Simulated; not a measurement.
Relaxing Ag3S

Theory: DFT PBE, scalar-relativistic, plane waves, PAW. Cutoff 420 eV, Γ-centred k mesh, Gaussian smearing, no spin polarisation in the final step.

Ag3S was placed on the BiF3 (D0_3) structure type (Fm-3m, No. 225), with S in place of Bi, Ag in place of F, at a guessed volume.

```xyz
4
Lattice="0.0000 3.3807 3.3807 3.3807 0.0000 3.3807 3.3807 3.3807 0.0000" Properties=species:S:1:pos:R:3 pbc="T T T"
Ag    3.3807    3.3807    3.3807
Ag    1.6904    1.6904    1.6904
Ag    5.0711    5.0711    5.0711
S     0.0000    0.0000    0.0000
```

Steps on the 4×4×4 mesh (4 atoms). 4 of 4 steps are shown, and the free energy counts from the last. Trial steps that were taken back and renewals of the plane-wave basis can be among the rows.

```csv
step,ΔF (meV/atom),V (Å³/atom),P (GPa)
1,14.7,19.32,-3.99
2,5.1,17.58,3.06
3,-0.3,18.29,-0.37
4,0.0,18.29,-0.36
```

A final relaxation ran on a 12×12×12 mesh. The relaxed crystal, Fm-3m (No. 225):

```cif
data_structure
_symmetry_space_group_name_H-M 'Fm-3m'
_symmetry_Int_Tables_number 225
_cell_length_a 6.6264
_cell_length_b 6.6264
_cell_length_c 6.6264
_cell_angle_alpha 90.000
_cell_angle_beta 90.000
_cell_angle_gamma 90.000
_cell_volume 290.96
loop_
_atom_site_label
_atom_site_type_symbol
_atom_site_symmetry_multiplicity
_atom_site_Wyckoff_symbol
_atom_site_fract_x
_atom_site_fract_y
_atom_site_fract_z
_atom_site_occupancy
Ag1 Ag 4 b 0.50000 0.00000 0.00000 1
Ag2 Ag 8 c 0.25000 0.75000 0.75000 1
S1 S 4 a 0.00000 0.00000 0.00000 1
```

* Volume per atom: 18.19 Å³
* Density: 8.12 g/cm³
* Energy over the elements: 0.16 eV/atom
* Gap on the 12×12×12 mesh: 0 eV (a metal)

Formation energies are uncorrected and refer to the elements' standard structures at the same level.

The final run used a 12×12×12 mesh on its 4-atom cell and 0.10 eV smearing. The k mesh leaves about 4 meV/atom of noise in metals.

A structure relaxed within its symmetry needn't be a true minimum.

Cost: 3 runs of about 0.76 core-minutes in all, on Arm Neoverse V1 (shared hosts).